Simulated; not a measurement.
Input (r2SCAN/def2-TZVP):

Input:
```yaml
crystal:
  periodic: [false, false, false]
  atoms:
    - {symbol: C, position_ang: [-0.00000000, -0.00000000, -0.62581248]}
    - {symbol: N, position_ang: [0.00000000, 0.00000000, 0.53641070]}
basis:
  gaussian:
    orbitals: def2-TZVP
hamiltonian:
  xc: {name: r2SCAN}
magnetization: {spin_polarized: true, initial_magnetization: 1}
relax: {f_tol: 0.003, max_steps: 100}
```

Output:

```
Functional definition: r2SCAN
integrals: 0.01 GiB planned
335 factors; their error is unknown
mean field: 0.13 GiB planned
mean field evaluation 1: about -2517.9467 eV, gradient 3.4e1 eV
mean field evaluation 2: about -2482.1713 eV, gradient 8.7e1 eV
mean field evaluation 4: about -2522.3934 eV, gradient 2.7e0 eV
mean field evaluation 8: about -2522.4333 eV, gradient 1.4e-1 eV
mean field evaluation 16: about -2522.4317 eV, gradient 2.8e-5 eV
mean field -2522.43173232 eV, -92.6976563973 hartree, gradient 5.3e-5 eV, S^2 0.764073; 1 other end points of the search recorded, 0 dependent functions left out
the calculation of the forces begins
reference -2522.43173976 eV, -92.6976566707 hartree; 7, 6 occupied and 55, 56 virtual orbitals, 335 factors
relax step   1: F+E_penalty+E_count = -2522.43173232 eV  Δ(F+E_penalty+E_count) = +0.000e0 eV  max|allowed force component| = 2.660e-1 eV/Å  Δτ_max = 0.0000 Å  (45 SCF iters, accepted)
these checks for a lower state are left out or cut short: starts, cluster_reference, orbital_swaps, neighbouring_geometries, increment
integrals: 0.01 GiB planned
335 factors; their error is unknown
mean field: 0.13 GiB planned
mean field -2522.43205077 eV, -92.6976680999 hartree, gradient 1.9e-5 eV, S^2 0.764123; 0 other end points of the search recorded, 0 dependent functions left out
the calculation of the forces begins
reference -2522.43205821 eV, -92.6976683733 hartree; 7, 6 occupied and 55, 56 virtual orbitals, 335 factors
relax step   2: F+E_penalty+E_count = -2522.43205077 eV  Δ(F+E_penalty+E_count) = -3.184e-4 eV  max|allowed force component| = 7.044e-3 eV/Å  Δτ_max = 0.0012 Å  (41 SCF iters, accepted)
these checks for a lower state are left out or cut short: starts, cluster_reference, orbital_swaps, neighbouring_geometries, increment
integrals: 0.01 GiB planned
335 factors; their error is unknown
mean field: 0.13 GiB planned
mean field evaluation 32: about -2522.4321 eV, gradient 4.6e-3 eV
mean field -2522.43205100 eV, -92.6976681082 hartree, gradient 2.6e-5 eV, S^2 0.764125; 0 other end points of the search recorded, 0 dependent functions left out
the calculation of the forces begins
reference -2522.43205843 eV, -92.6976683816 hartree; 7, 6 occupied and 55, 56 virtual orbitals, 335 factors
relax step   3: F+E_penalty+E_count = -2522.43205100 eV  Δ(F+E_penalty+E_count) = -2.257e-7 eV  max|allowed force component| = 3.171e-5 eV/Å  Δτ_max = 0.0000 Å  (26 SCF iters, accepted)
integrals: 0.01 GiB planned
335 factors; their error is unknown
mean field: 0.13 GiB planned
mean field -2522.43205100 eV, -92.6976681082 hartree, gradient 2.8e-5 eV, S^2 0.764125; 1 other end points of the search recorded, 0 dependent functions left out
the calculation of the forces begins
reference -2522.43205843 eV, -92.6976683816 hartree; 7, 6 occupied and 55, 56 virtual orbitals, 335 factors
Total energy: -2522.43205843 eV, -92.6976683816 hartree
Atom 0 at    -0.000000    -0.000000    -0.627014 Å, force     0.000000    -0.000000    -0.000032 eV/Å
Atom 1 at     0.000000     0.000000     0.537612 Å, force    -0.000000     0.000000     0.000032 eV/Å
Dipole moment:    -0.000000    -0.000000    -0.296774 e Å
```
